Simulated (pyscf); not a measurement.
Insertion: H₂N–Si(SiH₃)(SiH₃)–SiH₃ + SiH₂ [singlet] -> H₃Si–NH–Si(SiH₃)(SiH₃)–SiH₃

Gas phase, singlet surface, charge 0. Bonds broken: N1–H6. Bonds formed: N1–Si17, H6–Si17. Structures and frequencies: ωB97X-D3(BJ)/def2-SVP in PySCF.

Transition state (Å):

```xyz
19

N     -1.3578    -1.4335     0.7847
Si    -0.3279    -0.1601     0.1040
Si     0.8443     0.8685     1.8455
Si    -1.5819     1.4659    -1.0088
Si     1.2341    -1.0883    -1.3575
H     -0.9696    -1.8269     2.0458
H     -1.7599    -2.1250     0.1504
H     -0.0384     1.6550     2.7526
H      1.8016     1.8048     1.1803
H      1.6238    -0.1320     2.6309
H     -2.2839     0.8642    -2.1827
H     -2.5958     2.0859    -0.1075
H     -0.6552     2.5288    -1.5026
H      2.1697    -1.9917    -0.6242
H      2.0176     0.0044    -2.0066
H      0.5399    -1.8791    -2.4187
Si    -2.3294    -1.0529     2.4132
H     -3.6168    -1.7883     2.1971
H     -2.6753     0.4053     2.3141
```

One imaginary mode, 1687i cm⁻¹; descent along it reached the two sides named, in the forms told below.

```csv
bond,change,reactant side (Å),saddle,product side
N1–H6,breaks,1.023,1.377,2.6
N1–Si17,forms,2.027,1.934,1.740
H6–Si17,forms,2.545,1.607,1.491
```

Electronic energies relative to the separated reactants (kcal/mol):

```tsv
level	barrier	reaction energy	reverse barrier
ωB97X-D3(BJ)/def2-TZVP	1.7	-74.4	76.1
PBE/def2-TZVP	-2.4	-65.7	63.4
r²SCAN/def2-TZVP	-3.9	-72.8	68.9
B3LYP-D3(BJ)/def2-TZVP	2.4	-69.3	71.7
PBE0-D3(BJ)/def2-TZVP	-1.7	-71.5	69.8
M06-2X/def2-TZVP	3.4	-70.1	73.6
ωB97M-D3(BJ)/def2-TZVP	5.8	-67.8	73.6
HF/def2-TZVP	27.2	-65.4	92.7
```

With ωB97M-D3(BJ)/def2-TZVP energies and thermal terms (ideal gas, 1 atm, RRHO with modes under 100 cm⁻¹ raised to 100, one conformer, R ln 2 for chiral ones without a mode under 150 cm⁻¹), in kcal/mol:

```tsv
T (K)	ΔH‡	ΔG‡	ΔH	ΔG
298	5.2	17.3	-66.2	-54.8
600	5.3	29.5	-65.9	-43.3
900	5.8	41.5	-65.0	-32.1
1200	6.5	53.3	-63.9	-21.3
```

On the reactant side the descent ends in an adduct with a N–Si contact, 35.9 kcal/mol under the separated species and 37.6 kcal/mol under the saddle at ωB97X-D3(BJ)/def2-TZVP. At PBE, r²SCAN, PBE0-D3(BJ) the saddle lies under the separated reactants, which points to a path from their complex (located at ωB97X-D3(BJ) alone). What is counted as formed (N–Si) is already present as a longer contact in the reactant adduct; forming that adduct is a step of its own. H₂N–Si(SiH₃)(SiH₃)–SiH₃ lies 12.7 kcal/mol over its isomer H₃Si–NH–SiH(SiH₃)–SiH₃ (electronic energy, ωB97M-D3(BJ)/def2-TZVP). The separately optimised product keeps one small imaginary mode (29i cm⁻¹), so it is not quite a minimum, and its thermal terms are less certain. One saddle was located; it need not be the lowest between these sides.
